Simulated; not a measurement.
Species: C2H9Si2, charge 0, multiplicity 2. SMILES: [CH2][SiH2]C[SiH3]
Structure (B3LYP-D3(BJ)/def2-TZVP minimum search):
```
C
H 1 1.0942
H 1 1.0942 2 106.81
Si 1 1.8768 2 108.84 3 -117.36
H 4 1.4826 1 110.28 2 -62.11
H 4 1.4826 5 108.43 1 120.84
H 4 1.4836 5 108.38 6 117.45
Si 1 1.8842 2 108.62 3 116.99
H 8 1.4841 1 108.51 2 -178.89
H 8 1.4841 9 108.79 1 117.87
C 8 1.8435 9 109.42 10 119.49
H 11 1.0845 8 122.76 9 31.77
H 11 1.0845 12 114.42 8 -177.55
```
Charge 0, spin multiplicity 2.

Wanted: enthalpy of formation at 298 K, in kcal/mol. Conventions: UHF or UKS for open shells; no spin-orbit coupling; no dispersion term unless named; frozen cores in correlated levels; non-relativistic; LANL2DZ with its own core potentials from Na on. CBS(X,Y): correlation extrapolated as X^-3; Hartree-Fock from the larger set. Ab initio and DFT rows: single points at B3LYP-D3(BJ) geometries, with unscaled harmonic terms from B3LYP/6-31G* at its own minima, enthalpies of formation by atomisation with measured atoms.

| species | coefficient | E at B3LYP/LANL2DZ, Eh | E at PBE0/def2-TZVPD, Eh | H(298 K) - E, kcal/mol |
|---|---|---|---|---|
| [CH2][SiH2]C[SiH3] | +1 | -89.31572 | -660.25526 | 63.72 |
| C atom | -2 | -37.85342 | -37.80543 | - |
| H atom | -9 | -0.49891 | -0.50104 | - |
| Si atom | -2 | -3.76347 | -289.24952 | - |

The atoms take no thermal term, since their enthalpies of formation at 0 K are used: the result is the sum of coefficient times E, plus the molecule's thermal term, plus number times (enthalpy of formation minus H(298) - H(0)) over the atoms. Measured values of the atoms (G2/97 table in ASE), kcal/mol:

```
atom  number  enthalpy of formation of the gas at 0 K  H(298) - H(0) of the element's standard state
----  ------  ---------------------------------------  ---------------------------------------------
C          2                                   169.98                                           0.25
H          9                                    51.63                                           1.01
Si         2                                   106.60                                           0.76
```

Coupled cluster is a level with limits of its own, used here on species with T1 under 0.025 (0.045 for open shells) and stable references: CCSD(T)/CBS(cc-pV(T+d)Z,cc-pV(Q+d)Z). Value to compare with, CCSD(T)/CBS(cc-pV(T+d)Z,cc-pV(Q+d)Z): 33.6 kcal/mol. 1 Eh = 627.5095 kcal/mol.

Compute it at each level from the table, and compare with CCSD(T)/CBS(cc-pV(T+d)Z,cc-pV(Q+d)Z).


- B3LYP/LANL2DZ: the sum of coefficient times E is -1.59175 Eh, or -998.84 kcal/mol; the thermal terms add 63.72; the atoms' measured terms add 1006.72. Result: 71.6 kcal/mol. Its difference against CCSD(T)/CBS(cc-pV(T+d)Z,cc-pV(Q+d)Z) is 38.0 kcal/mol.
- PBE0/def2-TZVPD: the sum of coefficient times E is -1.63600 Eh, or -1026.61 kcal/mol; the thermal terms add 63.72; the atoms' measured terms add 1006.72. Result: 43.8 kcal/mol. Its difference against CCSD(T)/CBS(cc-pV(T+d)Z,cc-pV(Q+d)Z) is 10.2 kcal/mol.
